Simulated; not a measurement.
Write a Python script for the program, Python API that makes a ranking of conformers of C₃H₇FS, SMILES CSC(C)F. Settings (for the species named): Hartree-Fock, 6-31G* basis, multiplicity 1.

The script, `c3h7fs_conformers.py`:
```python
import dft as az
from rdkit import Chem
from rdkit.Chem import AllChem

rd = Chem.AddHs(Chem.MolFromSmiles("CSC(C)F"))
ids = list(AllChem.EmbedMultipleConfs(rd, numConfs=20, randomSeed=193, pruneRmsThresh=0.4))
field = [energy for _, energy in AllChem.MMFFOptimizeMoleculeConfs(rd)]
distinct = {round(e, 2): i for i, e in zip(ids, field)}
chosen = sorted(distinct.items())[:3]
found = []
for force_field, index in chosen:
    geometry = az.Crystal.molecule()
    for atom, xyz in zip(rd.GetAtoms(), rd.GetConformer(index).GetPositions()):
        geometry = geometry.atom(atom.GetSymbol(), xyz.round(5).tolist())
    base = (
        geometry.calculation()
        .basis(gaussian="6-31G*")
        .functional("hf")
    )
    found.append(base.run(threads=1).report["free_energy_ev"])
print("conformer   MMFF (kcal/mol)   this level (eV)")
for (force_field, index), e in zip(chosen, found):
    print(f"{index:9d} {force_field - chosen[0][0]:17.2f} {(e - min(found)):17.3f}")
```

Running `python c3h7fs_conformers.py` prints:
```text
conformer   MMFF (kcal/mol)   this level (eV)
        3              0.00             0.078
        2              0.40             0.000
        4              2.44             0.138
```

Notes:
- The settings weren't tested for convergence.
- The conformers keep their force-field geometries.
- Hardware and time: 4 s on 1 thread of Intel(R) Xeon(R) Platinum 8375C CPU @ 2.90GHz (Ice Lake) (shared host), peak memory 0.29 GiB.
